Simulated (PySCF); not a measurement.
```xyz
12

C     -1.5357    -0.0429     0.2658
C     -0.2044     0.6160    -0.0484
C      0.9273    -0.3819    -0.1056
O      2.1231     0.3110    -0.4014
H     -1.5095    -0.5529     1.2328
H     -1.8015    -0.7852    -0.4920
H     -2.3412     0.6928     0.3031
H     -0.2541     1.1393    -1.0081
H      0.0363     1.3703     0.7070
H      1.0048    -0.9058     0.8588
H      0.7114    -1.1392    -0.8740
H      2.8436    -0.3215    -0.4382
```

Charge 0, multiplicity 1.

Task: Give the Mulliken and meta-Löwdin atomic charges from ωB97X-D3(BJ)/def2-TZVP // PBE0-D3(BJ)/def2-TZVP (PySCF).

Result: 
```
atom  Mulliken (e)  meta-Löwdin (e)
----  ------------  ---------------
C1           -0.35            -0.32
C2           -0.13            -0.18
C3           -0.03             0.03
O4           -0.44            -0.55
H5            0.10             0.10
H6            0.11             0.10
H7            0.12             0.11
H8            0.09             0.10
H9            0.09             0.10
H10           0.07             0.08
H11           0.07             0.08
H12           0.30             0.33
```
